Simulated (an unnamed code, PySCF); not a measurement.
Potential energy curve for CHF3, SMILES C(F)(F)F. The C2–H5 bond (C2 also carries F, F, F; H5 carries nothing else) is stretched with both fragments frozen at the PBE0/def2-TZVP optimised geometry.

Levels: UHF/cc-pVTZ (unnamed code); RHF/cc-pVTZ (unnamed code); UKS-PBE = unrestricted PBE/cc-pVTZ (unnamed code); RKS-PBE = unnamed code with restricted PBE/cc-pVTZ; UKS-B3LYP/6-31G* = unrestricted B3LYP/6-31G*, spherical d run with PySCF 2.14.0; RKS-B3LYP/6-31G* = PySCF with restricted B3LYP/6-31G*, spherical d; UKS-B3LYP/3-21G = unrestricted B3LYP/3-21G in PySCF; RKS-B3LYP/3-21G = restricted B3LYP/3-21G (PySCF).

Scanned distances (Å): 0.86, 0.93, 0.99, 1.01, 1.07, 1.09, 1.13, 1.14, 1.19, 1.26, 1.36, 1.48, 1.66, 1.79, 1.93, 2.21, 2.41, 2.64, 2.96, 3.33, 3.78.

Question: Where does the unrestricted solution first break spin symmetry (<S²> of 0.01 or more)?

Answer: UHF: between 1.48 and 1.66 Å; UKS-PBE: between 1.93 and 2.21 Å; UKS-B3LYP/6-31G*: between 1.93 and 2.21 Å; UKS-B3LYP/3-21G: between 1.93 and 2.21 Å.

```csv
R / Å,<S²> UHF,E(RHF) − E(UHF) / kcal/mol,<S²> UKS-PBE,E(RKS-PBE) − E(UKS-PBE) / kcal/mol,<S²> UKS-B3LYP/6-31G*,E(RKS-B3LYP/6-31G*) − E(UKS-B3LYP/6-31G*) / kcal/mol,<S²> UKS-B3LYP/3-21G,E(RKS-B3LYP/3-21G) − E(UKS-B3LYP/3-21G) / kcal/mol
0.86,0.00,0.0,0.00,0.0,0.00,0.0,0.00,0.0
0.93,0.00,0.0,0.00,0.0,0.00,0.0,0.00,0.0
0.99,0.00,0.0,0.00,0.0,0.00,0.0,0.00,0.0
1.01,0.00,0.0,0.00,0.0,0.00,0.0,0.00,0.0
1.07,0.00,0.0,0.00,0.0,0.00,0.0,0.00,0.0
1.09,0.00,0.0,0.00,0.0,0.00,0.0,0.00,0.0
1.13,0.00,0.0,0.00,0.0,0.00,0.0,0.00,0.0
1.14,0.00,0.0,0.00,0.0,0.00,0.0,0.00,0.0
1.19,0.00,0.0,0.00,0.0,0.00,0.0,0.00,0.0
1.26,0.00,0.0,0.00,0.0,0.00,0.0,0.00,0.0
1.36,0.00,0.0,0.00,0.0,0.00,0.0,0.00,0.0
1.48,0.00,0.0,0.00,0.0,0.00,0.0,0.00,0.0
1.66,0.12,0.3,0.00,0.0,0.00,0.0,0.00,0.0
1.79,0.42,5.3,0.00,0.0,0.00,0.0,0.00,0.0
1.93,0.62,14.6,0.00,0.0,0.00,0.0,0.00,0.0
2.21,0.84,37.2,0.15,0.2,0.42,3.2,0.40,2.8
2.41,0.92,53.1,0.55,3.3,0.67,9.1,0.65,8.6
2.64,0.96,69.7,0.79,9.1,0.83,17.0,0.83,16.5
2.96,0.99,89.1,0.92,17.2,0.94,27.5,0.94,27.3
3.33,1.00,106.7,0.98,24.7,0.98,37.4,0.98,37.5
3.78,1.00,122.5,0.99,30.8,1.00,45.7,1.00,46.0
```
